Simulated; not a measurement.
Born–Oppenheimer molecular dynamics of C₃H₄ClFO (10 atoms, charge 0, multiplicity 1). It starts at the highest image of a converged band. Of that band: Neighbouring images differ by up to 2.5 eV, so the band resolves the path poorly. A vibrational analysis at the climbing image gives one clearly imaginary mode, 1079i cm⁻¹: a first-order saddle point.

All numbers below come from UKS r2SCAN-D4/STO-3G.

| Item | Value |
| --- | --- |
| ensemble | NVE (velocity Verlet) |
| time step | 0.5 fs |
| steps asked | 200 |
| starting velocities drawn for | 100 K |
| seed | 7578 |

First frame:

```xyz
10
Properties=species:S:1:pos:R:3
F -0.920 -1.355 1.212
C 0.078 -0.682 0.574
Cl 1.748 -1.498 0.925
C -0.168 -0.224 -0.901
C -0.287 1.306 -0.447
O 0.197 0.748 1.137
H 0.669 -0.503 -1.562
H -1.102 -0.666 -1.292
H -0.819 1.053 1.137
H 0.687 1.772 -0.781
```

What does the run give?

The run went to its last step.

| Item | Value |
| --- | --- |
| steps done | 200 |
| time covered | 100 fs |
| mean temperature over the second half | 2157 K |
| spread of the potential energy over the second half | 64.4 meV per atom |
| mean potential energy of the second half above the start | -213.2 meV per atom |

The conserved energy stayed within 3.1 meV per atom of its start (net change -0.13 meV per atom), so there is no drift, though single steps change it by up to 34 meV in the whole system, a sign of fast motions only just resolved. The system heated up, since it started high on the potential surface and ran downhill. A run of 0.1 ps of so small a system gives no equilibrium averages. The orbitals stay closed-shell, which can raise the energy where a bond breaks towards radicals; this wasn't checked here. Limits of this set-up: minimal basis.

What happens to the structure?

The step under study would form O6–H9 and break C5–H9. These pairs go: O6–H9 1.06 → 2.48 Å, C5–H9 1.69 → 1.13 Å. In the last frame they stand as before the step (other bonds may differ from the relaxed reactants and products). These pairs come and go: their bonding changes 10 times, last at 82 of 100 fs, so the outcome isn't settled. It ends as one piece, C3H4ClFO. Pairs count as bonded within 1.25 times the sum of covalent radii (0.12 Å more for H–H). Another seed would give other details.

How do temperature and energy run in time?


```csv
time (fs),T (K),potential energy less start (eV),conserved less start (meV/atom)
0.0,100,0.000,0.00
5.0,66,0.035,0.01
10.0,66,0.036,0.02
15.0,93,0.007,0.03
20.0,396,-0.305,0.18
25.0,2666,-2.652,0.21
30.0,1804,-1.760,0.14
35.0,1978,-1.944,-0.14
40.0,2215,-2.218,-3.08
45.0,1547,-1.497,-0.03
50.0,3406,-3.441,-2.27
55.0,1489,-1.440,-0.29
60.0,2200,-2.174,-0.20
65.0,2598,-2.588,-0.54
70.0,1445,-1.390,0.11
75.0,2543,-2.536,-0.93
80.0,2395,-2.376,-0.27
85.0,1861,-1.826,-0.46
90.0,1631,-1.586,-0.34
95.0,3451,-3.475,-0.98
100.0,1555,-1.505,-0.13
```

The run took 11 min on 1 CPU thread of a shared host.
